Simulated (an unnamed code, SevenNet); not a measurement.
How the bulk modulus of chalcopyrite AgAlS2 moves with the method

No measured value is used here.

```csv
level (code),value (GPa),cell (Å³/atom)
SevenNet-l3i5,64.7,21.72
LDA (unnamed code),?,20.06
PBE (unnamed code),63.7,21.66
r²SCAN (unnamed code),70.3,21.23
```

**Question.** What belongs in the gaps?

**Answer.** 
- LDA (unnamed code), value (GPa): 82.6

LDA, PBE, r²SCAN: the bulk modulus is −V dP/dV from two relaxed cells at ±2 % in volume. Each level is taken at its own relaxed cell. Cutoffs differ between the levels. The unnamed code's density-functional and Hartree–Fock values are scalar-relativistic unless marked +SOC, with PAW data made under PBE.

Machine-learned potentials (SevenNet-l3i5) are trained on DFT data: a solid inside that data is no test of them.
